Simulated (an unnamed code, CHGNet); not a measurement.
# 1T (CdI2-type) ZrTe₂: properties by level of theory

```json
[
 {"level (code)": "CHGNet-r²SCAN", "equilibrium lattice constant a (Å)": "4.236", "c axis length (Å)": "6.143"},
 {"level (code)": "LDA (unnamed code)", "equilibrium lattice constant a (Å)": "3.841", "c axis length (Å)": "6.494"},
 {"level (code)": "PBE (unnamed code)", "equilibrium lattice constant a (Å)": "3.972", "c axis length (Å)": "7.051"},
 {"level (code)": "PBEsol+SOC (unnamed code)", "equilibrium lattice constant a (Å)": "3.872", "c axis length (Å)": "6.594"},
 {"level (code)": "r²SCAN (unnamed code)", "equilibrium lattice constant a (Å)": "4.024", "c axis length (Å)": "6.957"},
 {"level (code)": "HSE06 (unnamed code)", "equilibrium lattice constant a (Å)": "3.986", "c axis length (Å)": "7.064"}
]
```

Caveats: LDA has no dispersion term either, though it tends to give short spacings of layers, chains or molecules (LDA); the cell comes from a level without a dispersion term, which matters for the spacing of layers, chains or molecules (PBE, PBEsol+SOC, r²SCAN, HSE06); the cell has another shape than the first-principles one, perhaps another minimum in the same group (CHGNet-r²SCAN); the relaxation could not lower the start's symmetry, so the cell can be a saddle point above a distorted one (CHGNet-r²SCAN, LDA, PBE, PBEsol+SOC, r²SCAN, HSE06). The unnamed code's density-functional and Hartree–Fock values are scalar-relativistic unless marked +SOC, with PAW data made under PBE.

The unnamed code is a first-principles code.
